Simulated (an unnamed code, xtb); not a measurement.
Species: CN, net charge 0, doublet state. SMILES: [C][N]

Atoms: C1, N2. Bonds: C1-N2.

Optimised bond lengths (Å) and angles (degrees) at several levels: GFN-FF with xtb; GFN2-xTB with xtb; HF/def2-TZVP with the unnamed code; SVWN5/def2-TZVP with the unnamed code; PBE/def2-TZVP with the unnamed code; B3LYP-D3(BJ)/def2-TZVP with the unnamed code; wB97X-V/def2-TZVP with the unnamed code. The HF and DFT runs are spin-unrestricted. The HF solution is strongly spin-contaminated (⟨S²⟩ = 1.07, against 0.75 for a pure doublet); the four functionals give 0.75 to 0.76.

```csv
coordinate,GFN-FF,GFN2-xTB,HF/def2-TZVP,SVWN5/def2-TZVP,PBE/def2-TZVP,B3LYP-D3(BJ)/def2-TZVP,wB97X-V/def2-TZVP
C1-N2,1.131,1.136,1.149,1.167,1.174,1.162,1.161
```
